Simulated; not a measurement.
Input:
A basis named .json is the Basis Set Exchange file of that set.

Input:
```yaml
crystal:
  periodic: [false, false, false]
  atoms:
    - {symbol: C, position_ang: [-0.04887922, 0.02816407, 0.01029449]}
    - {symbol: O, position_ang: [0.09072173, 1.27310310, -0.27738523]}
    - {symbol: O, position_ang: [-1.23147366, -0.37305957, 0.26682771]}
    - {symbol: H, position_ang: [-1.91131900, 0.32935391, 0.20573748]}
    - {symbol: C, position_ang: [1.05439472, -0.94695257, 0.03698835]}
    - {symbol: H, position_ang: [1.93332978, -0.51883307, 0.52200439]}
    - {symbol: H, position_ang: [0.74223535, -1.85924173, 0.53822897]}
    - {symbol: H, position_ang: [1.32196362, -1.18489202, -0.99951600]}
    - {symbol: H, position_ang: [1.00671254, 1.54599575, -0.46569164]}
basis:
  gaussian:
    orbitals: cc-pVTZ
    fitting: {mean_field: def2-universal-jkfit, correlation: cc-pVTZ-RIFIT.json}
total_charge: 1
magnetization: {spin_polarized: false}
correlation: {method: mp2, electrons: outside_noble_gas}
```

### Question
Predict the final energy.

### Answer
-229.01406 Eh (RI-MP2/cc-pVTZ). The basis has 190 functions.

It need not be the lowest isomer of its formula.
